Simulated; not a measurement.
**Energy profile**

The step: CH₄N₂O ([NH][C]([NH2])[OH]) + H₂O → CH₄N₂O ([NH2][C]([NH2])[O]) + H₂O; bonds formed: H1–O7, N5–H6; bonds broken: H1–O2, H6–O7 (atoms numbered as in the saddle structure below).

```
atom    x (Å)    y (Å)    z (Å)
  H1  -1.1142   0.3468  -0.9842
  O2  -1.0682  -0.5949  -0.3123
  C3   0.0528  -0.4805   0.3112
  N4   0.3402  -1.4615   1.2032
  N5   0.8224   0.5546   0.0886
  H6   0.2040   1.2686  -0.7848
  O7  -0.7220   1.4274  -1.5362
  H8   1.2814  -1.5680   1.5334
  H9  -0.2271  -2.2891   1.1507
 H10   1.6876   0.6191   0.5979
 H11  -1.2569   2.1775  -1.2673
```

Electronic energies by CCSD(T) at an estimated basis limit (MP2 extrapolated from triple and quadruple zeta, plus CCSD(T) − MP2 in triple zeta), on PBE0-D4/def2-TZVP structures; CH6N2O2, closed shell; no counterpoise correction. Computed with an electronic-structure code (basis: def2-TZVPP and def2-QZVPP); correlated methods freeze the cores. Extrapolation: Hartree–Fock as exp(−7.88 √X), correlation as X^−2.97.

(1) Give the profile in kcal/mol, counted from the separated reactants. (Judge from chemistry; the value comes from the calculation.)

No T1 diagnostic of these runs exceeds 0.014.

## Answers

(1) By the calculation:
```
                                                                                                                  point  kcal/mol
separated: CH4N2O (linked as [NH][C]([NH2])[OH]; H1, O2, C3, N4, N5, H8, H9, H10; singlet) + H2O (H6, O7, H11; singlet)      0.00
                                                                                                        start structure    -12.30
                                                                                                                 saddle     -1.51
                                                                                                          end structure    -24.46
separated: H2O (H1, O7, H11; singlet) + CH4N2O (linked as [NH2][C]([NH2])[O]; O2, C3, N4, N5, H6, H8, H9, H10; singlet)    -14.63
```
The saddle lies below the separated reactants: the barrier is submerged.

For scale, one of the runs: CCSD(T)/def2-TZVPP, 239 basis functions (an equivalent command: `dft run in.yaml --threads 4`). Time: 2.6 min of wall clock on 4 CPU threads; the host was shared. Peak host memory: 5 GiB.
